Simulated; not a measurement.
System: silyloxymethoxysilane, CH$_{8}$O$_{2}$Si$_{2}$, net charge 0, singlet state. SMILES: O(CO[SiH3])[SiH3]
Geometry from a B3LYP-D3(BJ)/def2-TZVP optimisation:
```
C
H 1 1.0937
H 1 1.0937 2 110.08
O 1 1.4036 2 106.69 3 120.07
O 1 1.4036 2 110.62 3 -117.66
Si 5 1.6590 1 123.58 2 -54.26
Si 4 1.6590 1 123.58 2 -173.98
H 7 1.4759 4 105.82 1 162.97
H 6 1.4759 5 105.82 1 162.97
H 6 1.4796 9 109.75 5 -120.84
H 7 1.4796 8 109.75 4 -120.84
H 7 1.4837 8 110.83 11 -120.53
H 6 1.4837 9 110.83 10 -120.53
```

Wanted: enthalpy of formation at 298 K, in kcal/mol. Terms: frozen cores in correlated levels; non-relativistic; dispersion terms only where a functional's name holds one; spin-orbit terms left out; 6-311+G** with 5d, 6d on Na to Ar; open shells spin-unrestricted. Basis-set limits of correlation are two-point, X^-3; Hartree-Fock from the larger set. Ab initio and DFT rows: single points at B3LYP-D3(BJ) geometries, with unscaled harmonic terms from B3LYP/6-31G* at its own minima, enthalpies of formation by atomisation with measured atoms.

| species | coefficient | E at B3LYP/6-311+G**, Eh | E at B3LYP/def2-TZVPD, Eh | H(298 K) - E, kcal/mol |
|---|---|---|---|---|
| [SiH3]OCO[SiH3] | +1 | -772.51531 | -772.55526 | 61.45 |
| C atom | -1 | -37.85727 | -37.85953 | - |
| H atom | -8 | -0.50216 | -0.50215 | - |
| O atom | -2 | -75.08988 | -75.09698 | - |
| Si atom | -2 | -289.39468 | -289.39218 | - |

The atoms take no thermal term, since their enthalpies of formation at 0 K are used: the result is the sum of coefficient times E, plus the molecule's thermal term, plus number times (enthalpy of formation minus H(298) - H(0)) over the atoms. Measured values of the atoms (G2/97 table in ASE), kcal/mol:

```csv
atom,number,enthalpy of formation of the gas at 0 K,H(298) - H(0) of the element's standard state
C,1,169.98,0.25
H,8,51.63,1.01
O,2,58.99,1.04
Si,2,106.60,0.76
```

Coupled cluster is a level with limits of its own, used here on species with T1 under 0.025 (0.045 for open shells) and stable references: CCSD(T)/CBS(cc-pV(T+d)Z,cc-pV(Q+d)Z). Value to compare with, CCSD(T)/CBS(cc-pV(T+d)Z,cc-pV(Q+d)Z): -119.8 kcal/mol. 1 Eh = 627.5095 kcal/mol.

### Question
Compute it at each level from the table, and compare with CCSD(T)/CBS(cc-pV(T+d)Z,cc-pV(Q+d)Z).

### Answer

- B3LYP/6-311+G**: the sum of coefficient times E is -1.67164 Eh, or -1048.97 kcal/mol; the thermal terms add 61.45; the atoms' measured terms add 902.27. Result: -85.2 kcal/mol. Its difference against CCSD(T)/CBS(cc-pV(T+d)Z,cc-pV(Q+d)Z) is 34.6 kcal/mol.
- B3LYP/def2-TZVPD: the sum of coefficient times E is -1.70021 Eh, or -1066.90 kcal/mol; the thermal terms add 61.45; the atoms' measured terms add 902.27. Result: -103.2 kcal/mol. Its difference against CCSD(T)/CBS(cc-pV(T+d)Z,cc-pV(Q+d)Z) is 16.6 kcal/mol.
